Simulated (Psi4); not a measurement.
# A workflow on C2H3FN (SMILES [N]=CCF), part 2 of 2

Psi4 1.11.

### 3 Vibrational wavenumbers at UB3LYP-D3(BJ)/STO-3G (density fitting) (run 2)

calc.py reads:

```python
import psi4

psi4.set_memory('1600 MB')
psi4.set_num_threads(1)
psi4.core.set_output_file('output.dat', False)

geom = psi4.geometry("""
0 2
N
C 1 1.303532
C 2 1.572901 1 122.76322
F 3 1.407838 2 110.98172 1 -121.21722
H 2 1.110956 1 121.60745 3 -179.2417
H 3 1.120173 4 110.31305 2 119.60159
H 3 1.117365 6 108.11193 4 -121.50565
units angstrom
symmetry c1
""")

options = {'basis': 'STO-3G', 'reference': 'uks', 't': 400.0, 'rotational_symmetry_number': 1}
psi4.set_options(options)

E, wfn = psi4.frequency("b3lyp-d3bj", return_wfn=True)
print('E =', round(E, 9))
print('wavenumbers / cm^-1:', wfn.frequencies().np.round(1))
for k in ('ZPVE', 'ENTHALPY', 'GIBBS FREE ENERGY'):
    print(f'{k}: {psi4.variable(k):.8f} Eh')
```

Launch:

```
python calc.py
```

output.dat:

```text
Psi4 1.11 release

gradient() will perform analytic gradient computation.

   => Loading Basis Set <=

    Name: STO-3G
    Role: ORBITAL
    Keyword: BASIS

   => B3LYP-D3(BJ): Empirical Dispersion <=

        s6 =       1.000000
        s8 =       1.988900
        a1 =       0.398100
        a2 =       4.421100

         ---------------------------------------------------------
                                   SCF
                              UKS Reference
                        1 Threads,   1525 MiB Core
         ---------------------------------------------------------

  ==> Geometry <==

    Molecular point group: c1
    Full point group: C1

    Geometry (in Bohr), charge = 0, multiplicity = 2:

       Center              X                  Y                   Z               Mass
    ------------   -----------------  -----------------  -----------------  -----------------
         N            0.642336474988     1.406045048791    -3.294619094369    14.003074004430
         C            0.642336474988     1.406045048791    -0.831300618599    12.000000000000
         C            0.642336474988    -1.093447961314     0.777242751309    12.000000000000
         F           -1.482025286322    -1.197801735573     2.375390386863    18.998403162730
         H            0.618673621949     3.193863128070     0.268989237269     1.007825032230
         H            2.424001269486    -1.134192666722     1.919581631302     1.007825032230
         H            0.673598442167    -2.738158907463    -0.546554535468     1.007825032230

  Running in c1 symmetry.

  Rotational constants: A =      0.97350  B =      0.14389  C =      0.13998 [cm^-1]
  Rotational constants: A =  29184.69970  B =   4313.64790  C =   4196.41802 [MHz]
  Nuclear repulsion =  103.492950220522232

  Charge       = 0
  Multiplicity = 2
  Electrons    = 31
  Nalpha       = 16
  Nbeta        = 15

  ==> Algorithm <==

  SCF Algorithm Type is DF.
  DIIS enabled.
  MOM disabled.
  Fractional occupation disabled.
  Guess Type is SAD.
  Energy threshold   = 1.00e-08
  Density threshold  = 1.00e-08
  Integral threshold = 1.00e-12

  ==> Primary Basis <==

  Basis Set: STO-3G
    Blend: STO-3G
    Number of shells: 15
    Number of basis functions: 23
    Number of Cartesian functions: 23
    Spherical Harmonics?: true
    Max angular momentum: 1

  ==> DFT Potential <==

   => LibXC <=

    Version 7.1.2

   => Composite Functional: B3LYP-D3BJ2B <=

    B3LYP-d3bj2b Hyb-GGA Exchange-Correlation Functional

    Deriv               =              1
    GGA                 =           TRUE
    Meta                =          FALSE

    Exchange Hybrid     =           TRUE
    MP2 Hybrid          =          FALSE

   => Exchange Functionals <=

    0.0800   Slater exchange
    0.7200         Becke 88

   => Exact (HF) Exchange <=

    0.2000               HF

   => Correlation Functionals <=

    0.1900   Vosko, Wilk & Nusair (VWN5_RPA)
    0.8100   Lee, Yang & Parr

   => LibXC Density Thresholds  <==

    XC_HYB_GGA_XC_B3LYP:  1.00E-15

   => Molecular Quadrature <=

    Radial Scheme          =       TREUTLER
    Pruning Scheme         =           NONE
    Nuclear Scheme         =       TREUTLER

    Blocking Scheme        =         OCTREE
    BS radius alpha        =              1
    Pruning alpha          =              1
    Radial Points          =             75
    Spherical Points       =            302
    Total Points           =         149985
    Total Blocks           =           1194
    Max Points             =            256
    Max Functions          =             22
    Weights Tolerance      =       1.00E-15

   => Loading Basis Set <=

    Name: (STO-3G AUX)
    Role: JKFIT
    Keyword: DF_BASIS_SCF

  ==> Integral Setup <==

  DFHelper Memory: AOs need 0.002 GiB; user supplied 1.029 GiB.
  SCF_SUBTYPE=INCORE selected. In-core MEM_DF algorithm will be used.
  Using in-core AOs.

  ==> MemDFJK: Density-Fitted J/K Matrices <==

    J tasked:                   Yes
    K tasked:                   Yes
    wK tasked:                   No
    Memory [MiB]:              1053
    Algorithm:                 Core
    Schwarz Cutoff:           1E-12
    Mask sparsity (%):       1.1342
    Fitting Condition:        1E-10

   => Auxiliary Basis Set <=

  Basis Set: (STO-3G AUX)
    Blend: DEF2-UNIVERSAL-JKFIT
    Number of shells: 118
    Number of basis functions: 358
    Number of Cartesian functions: 424
    Spherical Harmonics?: true
    Max angular momentum: 4

  Cached 100.0% of DFT collocation blocks in 0.089 [GiB].

  Minimum eigenvalue in the overlap matrix is 2.2773799720E-01.
  Reciprocal condition number of the overlap matrix is 1.0438045092E-01.
    Using symmetric orthogonalization.

  ==> Pre-Iterations <==

  SCF Guess: Superposition of Atomic Densities via on-the-fly atomic UHF (no occupation information).

   -------------------------
    Irrep   Nso     Nmo
   -------------------------
     A         23      23
   -------------------------
    Total      23      23
   -------------------------

  ==> Iterations <==

                           Total Energy        Delta E     RMS |[F,P]|

   @DF-UKS iter SAD:  -227.60575605407922   -2.27606e+02   0.00000e+00
[... 25 lines left out ...]
   @S   Expected:                5.000000000E-01
[... 256 lines left out ...]
   @DF-UKS iter   1:  -229.27825620717323   -1.67250e+00   1.82185e-02 DIIS/ADIIS
[... 25 lines left out ...]
   @S   Observed:                5.000000000E-01
[... 193 lines left out ...]
   @DF-UKS iter   2:  -229.00249964469461    2.75752e-01   3.38954e-02 DIIS/ADIIS
[... 26 lines left out ...]
    Final Occupation by Irrep:
[... 192 lines left out ...]
   @DF-UKS iter   3:  -229.39428494324136   -3.91771e-01   3.07069e-03 DIIS/ADIIS
[... 32 lines left out ...]
  @DF-UKS Final Energy:  -229.39823489608409
[... 186 lines left out ...]
   @DF-UKS iter   4:  -229.39724248799808   -2.95654e-03   1.41503e-03 DIIS/ADIIS
[... 35 lines left out ...]
    Nuclear Repulsion Energy =            103.4904235485521724
[... 183 lines left out ...]
   @DF-UKS iter   5:  -229.39801941406918   -7.81744e-04   2.64607e-04 DIIS/ADIIS
[... 35 lines left out ...]
    One-Electron Energy =                -520.5831383965971781
[... 183 lines left out ...]
   @DF-UKS iter   6:  -229.39813049705648   -1.07148e-04   1.74720e-04 DIIS/ADIIS
[... 35 lines left out ...]
    Two-Electron Energy =                 211.4132422052617244
[... 167 lines left out ...]
   @DF-UKS iter   8:  -229.39823422546894   -2.66291e-05   1.93446e-05 DIIS
[... 35 lines left out ...]
    Empirical Dispersion Energy =          -0.0060945935328367
[... 183 lines left out ...]
   @DF-UKS iter   9:  -229.39823478764441   -6.48519e-07   1.05328e-05 DIIS
[... 35 lines left out ...]
    VV10 Nonlocal Energy =                  0.0000000000000000
[... 183 lines left out ...]
   @DF-UKS iter  10:  -229.39823437571314   -4.62206e-08   1.47934e-06 DIIS
[... 35 lines left out ...]
    Total Energy =                       -229.3982343770911143
[... 183 lines left out ...]
   @DF-UKS iter  11:  -229.39823435101604   -1.17535e-09   8.02204e-07 DIIS
[... 58 lines left out ...]
 Dipole X            :         -2.3184665            2.5824388            0.2639722
[... 160 lines left out ...]
   @DF-UKS iter  12:  -229.39823435431887   -2.27061e-10   1.12017e-07 DIIS
[... 58 lines left out ...]
 Dipole Y            :         -0.3342610            0.2591938           -0.0750672
[... 160 lines left out ...]
   @DF-UKS iter  13:  -229.39823413126874   -5.00222e-12   8.42221e-09 DIIS
[... 58 lines left out ...]
 Dipole Z            :          0.9428689           -0.3665840            0.5762850
[... 160 lines left out ...]
  Energy and wave function converged.
[... 102 lines left out ...]
    Weights Tolerance      =       1.00E-15
[... 124 lines left out ...]
   @Spin Contamination Metric:   2.025497813E-02
[... 100 lines left out ...]
    Nuclear Repulsion Energy =            103.5056411005604247
[... 167 lines left out ...]
   @DF-UKS iter   6:  -229.39812686225690   -1.07856e-04   1.75217e-04 DIIS/ADIIS
[... 35 lines left out ...]
    Two-Electron Energy =                 211.3882665356657640
[... 183 lines left out ...]
   @DF-UKS iter   7:  -229.39820604627894   -7.77389e-05   9.63690e-05 DIIS
[... 35 lines left out ...]
    DFT Exchange-Correlation Energy =     -23.6714998681442310
[... 167 lines left out ...]
   @DF-UKS iter   9:  -229.39823291729718   -6.48291e-07   1.05510e-05 DIIS
[... 35 lines left out ...]
    VV10 Nonlocal Energy =                  0.0000000000000000
[... 183 lines left out ...]
   @DF-UKS iter  10:  -229.39823279925554   -4.62307e-08   1.49486e-06 DIIS
[... 35 lines left out ...]
    Total Energy =                       -229.3982328006474347
[... 167 lines left out ...]
   @DF-UKS iter  12:  -229.39823308961581   -2.28738e-10   1.12564e-07 DIIS
[... 58 lines left out ...]
 Dipole Y            :         -0.3340449            0.2591938           -0.0748511
[... 160 lines left out ...]
   @DF-UKS iter  13:  -229.39823327229487   -4.97380e-12   8.32097e-09 DIIS
[... 58 lines left out ...]
 Dipole Z            :          0.9429082           -0.3661510            0.5767572
[... 160 lines left out ...]
  Energy and wave function converged.
[... 102 lines left out ...]
    Weights Tolerance      =       1.00E-15
[... 124 lines left out ...]
   @Spin Contamination Metric:   2.025377507E-02
[... 176 lines left out ...]
                           Total Energy        Delta E     RMS |[F,P]|
[... 26 lines left out ...]
   @S^2 Observed:                7.702539817E-01
[... 169 lines left out ...]
  projected mass-weighted Hessian: Symmetric? True   Hermitian? True   Lin Dep Dim?  6 (6)
[... 84 lines left out ...]
  Vibration                       19                  20                  21
  Freq [cm^-1]                3218.4089           3308.0584           3325.9693
  Irrep                           A                   A                   A
  Reduced mass [u]              1.0591              1.0891              1.1063
  Force const [mDyne/A]         6.4638              7.0218              7.2105
  Turning point v=0 [a0]        0.1879              0.1828              0.1809
  RMS dev v=0 [a0 u^1/2]        0.1368              0.1349              0.1345
  IR activ [km/mol]             7.6059             10.6102              3.6160
  Char temp [K]               4630.5739           4759.5596           4785.3292
  ----------------------------------------------------------------------------------
      1   N               -0.00 -0.00  0.00    0.00 -0.00  0.00   -0.00 -0.00  0.00
      2   C                0.00 -0.00 -0.00    0.00 -0.07 -0.05    0.00 -0.02 -0.01
      3   C               -0.06  0.04 -0.01    0.01  0.01  0.01   -0.04 -0.05 -0.07
      4   F               -0.00 -0.00  0.00   -0.00 -0.00 -0.00    0.00  0.00 -0.00
      5   H               -0.00  0.00  0.01   -0.01  0.82  0.51   -0.00  0.20  0.12
      6   H                0.68 -0.01  0.44   -0.12  0.00 -0.08    0.46 -0.01  0.30
      7   H                0.00 -0.44 -0.37    0.00 -0.14 -0.12   -0.01  0.62  0.50

  ==> Thermochemistry Components <==

  Entropy, S
    Electronic S                             1.377 [cal/(mol K)]        5.763 [J/(mol K)]       0.00219507 [mEh/K] (multiplicity = 2)
    Translational S                         39.656 [cal/(mol K)]      165.923 [J/(mol K)]       0.06319665 [mEh/K] (mol. weight = 60.0250 [u], P = 101325.00 [Pa])
    Rotational S                            24.800 [cal/(mol K)]      103.763 [J/(mol K)]       0.03952116 [mEh/K] (symmetry no. = 1)
    Vibrational S                            8.937 [cal/(mol K)]       37.392 [J/(mol K)]       0.01424189 [mEh/K]
  Total S                                   74.771 [cal/(mol K)]      312.841 [J/(mol K)]       0.11915477 [mEh/K]
  Correction S                               0.000 [cal/(mol K)]        0.000 [J/(mol K)]       0.00000000 [mEh/K]

  Constant volume heat capacity, Cv
    Electronic Cv                            0.000 [cal/(mol K)]        0.000 [J/(mol K)]       0.00000000 [mEh/K]
    Translational Cv                         2.981 [cal/(mol K)]       12.472 [J/(mol K)]       0.00475022 [mEh/K]
    Rotational Cv                            2.981 [cal/(mol K)]       12.472 [J/(mol K)]       0.00475022 [mEh/K]
    Vibrational Cv                           9.933 [cal/(mol K)]       41.560 [J/(mol K)]       0.01582928 [mEh/K]
  Total Cv                                  15.895 [cal/(mol K)]       66.503 [J/(mol K)]       0.02532971 [mEh/K]
  Correction Cv                              0.000 [cal/(mol K)]        0.000 [J/(mol K)]       0.00000000 [mEh/K]

  Constant pressure heat capacity, Cp
    Electronic Cp                            0.000 [cal/(mol K)]        0.000 [J/(mol K)]       0.00000000 [mEh/K]
    Translational Cp                         4.968 [cal/(mol K)]       20.786 [J/(mol K)]       0.00791703 [mEh/K]
    Rotational Cp                            2.981 [cal/(mol K)]       12.472 [J/(mol K)]       0.00475022 [mEh/K]
    Vibrational Cp                           9.933 [cal/(mol K)]       41.560 [J/(mol K)]       0.01582928 [mEh/K]
  Total Cp                                  17.882 [cal/(mol K)]       74.818 [J/(mol K)]       0.02849652 [mEh/K]
  Correction Cp                              0.000 [cal/(mol K)]        0.000 [J/(mol K)]       0.00000000 [mEh/K]

  ==> Thermochemistry Energy Analysis <==

  Raw electronic energy, E_e
  Total E_e, Electronic energy at well bottom                                          -229.39823506 [Eh]

  Zero-point vibrational energy, ZPVE = Sum_i omega_i / 2,  E_0 = E_e + ZPVE
    Vibrational ZPVE                        31.510 [kcal/mol]      131.836 [kJ/mol]       0.05021365 [Eh]       11020.622 [cm^-1]
  Correction ZPVE to E_e                    31.510 [kcal/mol]      131.836 [kJ/mol]       0.05021365 [Eh]       11020.622 [cm^-1]
  Total E_0, Enthalpy at 0 [K]                                                         -229.34802141 [Eh]
  *** Absolute enthalpy, not an enthalpy of formation ***

  Thermal (internal) energy, E (includes ZPVE and finite-temperature corrections)
    Electronic contrib to E beyond E_e       0.000 [kcal/mol]        0.000 [kJ/mol]       0.00000000 [Eh]
    Translational contrib to E               1.192 [kcal/mol]        4.989 [kJ/mol]       0.00190009 [Eh]
    Rotational contrib to E                  1.192 [kcal/mol]        4.989 [kJ/mol]       0.00190009 [Eh]
    Vibrational contrib to E                33.403 [kcal/mol]      139.759 [kJ/mol]       0.05323133 [Eh]
  Correction E                              35.788 [kcal/mol]      149.736 [kJ/mol]       0.05703151 [Eh]
  Total E, Thermal (internal) energy at  400.00 [K]                                    -229.34120355 [Eh]

  Enthalpy, H_trans = E_trans + k_B * T = E_trans + P * V
    Electronic contrib to H beyond E_e       0.000 [kcal/mol]        0.000 [kJ/mol]       0.00000000 [Eh]
    Translational contrib to H               1.987 [kcal/mol]        8.314 [kJ/mol]       0.00316681 [Eh]
    Rotational contrib to H                  1.192 [kcal/mol]        4.989 [kJ/mol]       0.00190009 [Eh]
    Vibrational contrib to H                33.403 [kcal/mol]      139.759 [kJ/mol]       0.05323133 [Eh]
  Correction H                              36.583 [kcal/mol]      153.062 [kJ/mol]       0.05829823 [Eh]
  Total H, Enthalpy at  400.00 [K]                                                     -229.33993683 [Eh]
  *** Absolute enthalpy, not an enthalpy of formation ***

  Gibbs free energy, G = H - T * S
    Electronic contrib to G beyond E_e      -0.551 [kcal/mol]       -2.305 [kJ/mol]      -0.00087803 [Eh]
    Translational contrib to G             -13.875 [kcal/mol]      -58.055 [kJ/mol]      -0.02211185 [Eh]
    Rotational contrib to G                 -8.728 [kcal/mol]      -36.516 [kJ/mol]      -0.01390838 [Eh]
    Vibrational contrib to G                29.828 [kcal/mol]      124.802 [kJ/mol]       0.04753458 [Eh]
  Correction G                               6.674 [kcal/mol]       27.926 [kJ/mol]       0.01063632 [Eh]
  Total G, Gibbs energy at  400.00 [K]                                                 -229.38759873 [Eh]
  *** Absolute Gibbs energy, not a free energy of formation ***

[set-up sections that repeat, and orbital energies of the middle runs, are left out above]
```

Standard output:

```text
Warning: used thermodynamics relations inappropriate for low-frequency modes: ['82.2595' '351.2220' '408.6558']
E = -229.398235058
wavenumbers / cm^-1: [  82.3  351.2  408.7  782.3  974.5 1054.6 1183.8 1262.6 1319.7 1462.2
 1627.7 1679.3 3218.4 3308.1 3326. ]
ZPVE: 0.05021365 Eh
ENTHALPY: -229.33993683 Eh
GIBBS FREE ENERGY: -229.38759873 Eh
```

Wall time 5 min (1 thread of Intel Xeon Platinum 8259CL at 2.50GHz (Skylake/Cascade Lake), shared host); peak memory 0.33 GiB.

### 4 Results

This closing draws on all 2 parts.

| quantity | value |
| --- | --- |
| run 1, UB3LYP-D3(BJ)/STO-3G: total energy at the end | -229.39824 Eh |
| run 1, UB3LYP-D3(BJ)/STO-3G: dipole moment | 1.62 D |
| run 1, UB3LYP-D3(BJ)/STO-3G: HOMO energy (highest over α and β) | -4.83 eV |
| run 1, UB3LYP-D3(BJ)/STO-3G: LUMO energy (lowest over α and β) | 0.29 eV |
| run 1, UB3LYP-D3(BJ)/STO-3G: dispersion energy | -16.00 kJ/mol |
| run 1, UB3LYP-D3(BJ)/STO-3G: ⟨S²⟩ | 0.770 |
| run 2, UB3LYP-D3(BJ)/STO-3G: lowest harmonic wavenumber | 82 cm⁻¹ |
| run 2, UB3LYP-D3(BJ)/STO-3G: highest harmonic wavenumber | 3326 cm⁻¹ |
| run 2, UB3LYP-D3(BJ)/STO-3G: zero-point energy | 131.8 kJ/mol |
| run 2, UB3LYP-D3(BJ)/STO-3G: ideal-gas entropy at 400 K (symmetry number 1 as used) | 74.8 cal/(mol K) |

The optimisation (run 1, UB3LYP-D3(BJ)/STO-3G) took 13 steps and changed the energy by -0.543 eV. All 15 modes (run 2, UB3LYP-D3(BJ)/STO-3G) are real, so the shape is a minimum at this level.
